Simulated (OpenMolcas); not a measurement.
# A workflow on NO2 (nitrogen dioxide)

We compute the energy (ROHF/STO-3G), then a single-point energy (FCI/STO-3G) of NO2 (nitrogen dioxide). 

Program for the calculation: OpenMolcas 26.06.

1 further run of the same task is left out (for a known fault of the program).

## (1) The molecule

NO2: 3 atoms, total charge 0, spin state doublet. As SMILES, `[O]N=O`. One bond was lengthened or shortened from a relaxed shape.

Bond lengths: O1–N2 1.183 Å, N2–O3 1.478 Å. Angles: O1–N2–O3 134.8°.

## (2) A single-point energy at ROHF/STO-3G (run 1)

File step1.input:

```
* NO2 Hartree-Fock
>>> EXPORT MOLCAS_PRINT=2
&GATEWAY
BASLIB
$CurrDir
COORD
3
angstrom
O        0.129469      -1.357296      -0.072171
N       -0.345761      -0.284216      -0.218681
O        0.055690       1.091300       0.145270
BASIS
STO-3G
GROUP
NoSym
&SEWARD
&SCF
UHF
SPIN
2
PRORBITALS
1 1
&RASSCF
FILEORB
$Project.UnaOrb
SPIN
2
NACTEL
1 0 0
INACTIVE
11
RAS2
1
OUTORBITALS
Canonical
ORBLISTING
Nothing
```

The basis set STO-3G is read from a file made from the Basis Set Exchange's data (not shown).

Run with:

```
export MOLCAS_MEM=1860
pymolcas step1.input > step1.log
```

Log:

```text
--- Start Module: gateway ---

                                              &GATEWAY

                       available to each process: 1.9 GB of memory, 1 thread

 Basis Set     1 Label: O.STO-3G
 Basis set is read from library:.
 basistype.tbl is not found

 Basis Set     2 Label: N.STO-3G
 Basis set is read from library:.
 basistype.tbl is not found

 Basis Set     3 Label: O.STO-3G
 Basis set is read from library:.
 basistype.tbl is not found

++    Symmetry information:
      ---------------------

                    Character Table for C1

                             E
                    a        1  x, y, xy, Rz, z, xz, Ry, yz, Rx, I
--

++    Basis set information:
      ----------------------

      Basis set label: O.STO-3G.........

      Electronic valence basis set:
      ------------------
      Associated Effective Charge   8.000000 au
      Associated Actual Charge      8.000000 au
      Nuclear Model: Point charge

      Shell  nPrim  nBasis  Cartesian Spherical Contaminant
         s       6       2        X
         p       3       1        X

      Basis set label: N.STO-3G.........

      Electronic valence basis set:
      ------------------
      Associated Effective Charge   7.000000 au
      Associated Actual Charge      7.000000 au
      Nuclear Model: Point charge

      Shell  nPrim  nBasis  Cartesian Spherical Contaminant
         s       6       2        X
         p       3       1        X

      Basis set label: O.STO-3G.........

      Electronic valence basis set:
      ------------------
      Associated Effective Charge   8.000000 au
      Associated Actual Charge      8.000000 au
      Nuclear Model: Point charge

      Shell  nPrim  nBasis  Cartesian Spherical Contaminant
         s       6       2        X
         p       3       1        X
--

++    Molecular structure info:
      -------------------------

                    ************************************************
                    **** Cartesian Coordinates / bohr, angstrom ****
                    ************************************************

     Center  Label                x              y              z                     x              y              z
        1      O1               0.244661      -2.564918      -0.136383              0.129469      -1.357296      -0.072171
        2      N2              -0.653394      -0.537090      -0.413247             -0.345761      -0.284216      -0.218681
        3      O3               0.105239       2.062258       0.274521              0.055690       1.091300       0.145270

                    ***************************************
                    *    InterNuclear Distances / bohr    *
                    ***************************************

               1 O1            2 N2            3 O3
    1 O1       0.000000
    2 N2       2.235003        0.000000
    3 O3       4.647476        2.793772        0.000000

                    *******************************************
                    *    InterNuclear Distances / angstrom    *
                    *******************************************

               1 O1            2 N2            3 O3
    1 O1       0.000000
    2 N2       1.182713        0.000000
    3 O3       2.459339        1.478400        0.000000

                    **************************************
                    *    Valence Bond Angles / degree    *
                    **************************************
                          Atom centers                 Phi
                      1 O1       2 N2       3 O3       134.79
--

            Nuclear Potential Energy             58.87139449 au

--- Stop Module: gateway /rc=_RC_ALL_IS_WELL_ ---

--- Start Module: seward ---

                                              &SEWARD

                       available to each process: 1.9 GB of memory, 1 thread

               SEWARD will generate:
                  Multipole Moment integrals up to order  2
                  Kinetic Energy integrals
                  Nuclear Attraction integrals (point charge)
                  One-Electron Hamiltonian integrals
                  Velocity integrals
                  Orbital angular momentum around ( -0.0772  -0.3383  -0.0778 )
                  Velocity quadrupole around ( -0.0772  -0.3383  -0.0778 )
                  Two-Electron Repulsion integrals

                   Integrals are discarded if absolute value <: 1.00E-14
                   Integral cutoff threshold is set to       <: 1.00E-16

            Nuclear Potential Energy             58.87139449 au

      Basis set specifications :
      Symmetry species         a
      Basis functions           15

--- Stop Module: seward /rc=_RC_ALL_IS_WELL_ ---

--- Start Module: scf ---

                                                &SCF

                       available to each process: 1.9 GB of memory, 1 thread

++    Input section:
      --------------

      Header of the integral files:

      Cartesian coordinates in angstrom:
      -----------------------------------------------------
      No.  Label        X            Y            Z
      -----------------------------------------------------
       1   O1         0.12946900  -1.35729600  -0.07217100
       2   N2        -0.34576100  -0.28421600  -0.21868100
       3   O3         0.05569000   1.09130000   0.14527000
      -----------------------------------------------------
      Nuclear repulsion energy =   58.87139449
--

++    Orbital specifications:
      -----------------------

[... 37 lines left out ...]
++ Convergence information
                               UHF SCF        iterations: Energy and convergence statistics
[... 37 lines left out ...]
       Convergence after  33 Iterations
[... 3 lines left out ...]
 *                                             SCF/KS-DFT Program, Final results                                             *
 *                                                       Final Results                                                       *
[... 73 lines left out ...]
      Title: Natural orbitals
[... 18 lines left out ...]
      Dipole Moment (debye):
[... 33 lines left out ...]
      Nuclear repulsion energy =   58.87139449
[... 15 lines left out ...]
++    Orbital specifications:
      -----------------------

      Symmetry species                           1
                                                 a
      Frozen orbitals                            0
      Inactive orbitals                         11
      Active orbitals                            1
      RAS1 orbitals                              0
      RAS2 orbitals                              1
      RAS3 orbitals                              0
      Secondary orbitals                         3
      Deleted orbitals                           0
      Number of basis functions                 15
--

++    CI expansion specifications:
      ----------------------------

      Number of CSFs                             1
      Number of determinants                     1
      Number of root(s) required                 1
      Root chosen for geometry opt.              1
      CI root used                               1

      highest root included in the CI            1
      max. size of the explicit Hamiltonian      1
--

++    Optimization specifications:
      ----------------------------

      RASSCF algorithm: Conventional
      Maximum number of macro iterations       200
      Maximum number of SX iterations          100
      Threshold for RASSCF energy            1.000E-08
      Threshold for max MO rotation          1.000E-01
      Threshold for max BLB element          1.000E-04
      Level shift parameter                  5.000E-01
      Make Quasi-Newton update
--

      The MO-coefficients are taken from the file:
      step1.UnaOrb
      Title:UHF natural orbitals

      Total molecular charge    0.00

      ************************************************************************************************************************
      *                                            Wave function control section                                             *
      ************************************************************************************************************************

                                         RASSCF iterations: Energy and convergence statistics
                                         ----------------------------------------------------

          iter iter root      energy       change     param      element    value   shift minimum  type update hh:mm:ss
 Nr of preliminary CI iterations:   1
        1   1    8    1  -201.28289750    0.00E+00  -9.43E-03    7  15 1 -9.68E-03*  0.20   0.00    SX    NO    0:00:00
        2   1    8    1  -201.28326061   -3.63E-04*  5.50E-03   11  13 1  6.40E-03*  0.21   0.00    SX    NO    0:00:00
        3   1    8    1  -201.28337626   -1.16E-04*  3.36E-03    7  15 1 -4.02E-03*  0.20   0.00    SX    NO    0:00:00
[... 6 lines of this table left out ...]
       10   1    5    1  -201.28345243   -4.55E-09  -1.95E-05    7  14 1  2.11E-05   0.20   1.45    QN   YES    0:00:00
      Convergence after 10 iterations
       11   1    5    1  -201.28345243   -1.27E-09  -1.95E-05    7  14 1  4.98E-06   0.20   1.45    QN   YES    0:00:00

      ************************************************************************************************************************
                                                      Wave function printout:
                       occupation of active orbitals, and spin coupling of open shells (u,d: Spin up or down)
      ************************************************************************************************************************

      Note: transformation to natural orbitals
      has been made, which may change the order of the CSFs.

      printout of CI-coefficients larger than  0.05 for root  1
      energy=    -201.283452
      conf/sym  1     Coeff  Weight
             1  u   1.00000 1.00000

      Natural orbitals and occupation numbers for root  1
      sym 1:   1.000000

      ************************************************************************************************************************
      *                                                    Final results                                                     *
      ************************************************************************************************************************

++    Final optimization conditions:
      ------------------------------

      Average CI energy                            -201.28345243
      RASSCF energy for state  1                   -201.28345243
      Super-CI energy                                -0.00000000
      RASSCF energy change                           -0.00000000
      Max change in MO coefficients              -1.569E-05
      Max non-diagonal density matrix element    -1.947E-05
      Maximum BLB matrix element                  4.983E-06
      (orbital pair   7,  14 in symmetry   1)
      Norm of electronic gradient            9.670E-06
--

      Final state energy(ies):
      ------------------------

::    RASSCF root number  1 Total energy:   -201.28345243
      Von Neumann Entropy (Root   1) =  0.50000

      Mulliken population analysis for root number:  1
      -----------------------------------------------

++    Molecular charges:
      ------------------

      Mulliken charges per centre
      ---------------------------

                O1      N2      O3
      Total    8.0771  6.9219  8.0011

      N-E     -0.0771  0.0781 -0.0011

      Total electronic charge=   23.000000

      Total            charge=   -0.000000
--

      Expectation values of various properties for root number:  1
      -----------------------------------------------------------

++    Molecular properties:
      ---------------------

      Charge (e):
                      =   -0.0000
      Dipole Moment (debye):
      Origin of the operator (angstrom)=   -0.0409   -0.1790   -0.0412
                   X=  5.3909E-01               Y=  2.3209E-01               Z=  3.1875E-01           Total=  6.6789E-01
      Quadrupole Moment (debye*angstrom):
      Origin of the operator (angstrom)=   -0.0409   -0.1790   -0.0412
                  XX= -1.4008E+01              XY=  2.1965E-01              XZ= -5.1383E-01              YY= -1.5559E+01
                  YZ= -1.4686E-01              ZZ= -1.3321E+01
      In traceless form (debye*angstrom)
                  XX=  4.3181E-01              XY=  3.2947E-01              XZ= -7.7075E-01              YY= -1.8949E+00
                  YZ= -2.2029E-01              ZZ=  1.4631E+00
--

      Mulliken spin population analysis for root number:  1
      ---------------------------------------------------

++    Molecular charges:
      ------------------

      Mulliken spin population per centre
      ---------------------------

                O1      N2      O3
      Total    0.0122  0.0341  0.9537

      Total electronic spin=    1.000000
--

      Canonical orbitals are written to the RASORB file
      Natural orbitals for root   1 are written to the RASORB.1 file
      Spin density orbitals for root   1 are written to the SPDORB.1 file

--- Stop Module: rasscf /rc=_RC_ALL_IS_WELL_ ---

.##################.
.# Happy landing! #.
.##################.

    Timing: Wall=2.53 User=1.94 System=0.57
```

It took 2.8 s on 1 thread of Arm Neoverse V1, shared host; peak memory 0.37 GiB.

[end of part 1 of 2]
